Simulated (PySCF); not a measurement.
Stepwise substitution at one centre (C Br-H). Gas-phase values, no solvent. Strings in code marks are SMILES.

Computed with ωB97X-D3(BJ)/def2-TZVP (PySCF). 

```csv
species,HOMO (eV),S1 oscillator strength
0 of 4 Br replaced by H,-10.64,0.000
1 of 4 Br replaced by H (`BrC(Br)Br`),-10.50,0.000
2 of 4 Br replaced by H (`C(Br)Br`),…,0.027
4 of 4 Br replaced by H (`C`),-13.66,–
```

Problem. What belongs in the gaps?

Solution. 
- 2 of 4 Br replaced by H (`C(Br)Br`), HOMO (eV): -10.53
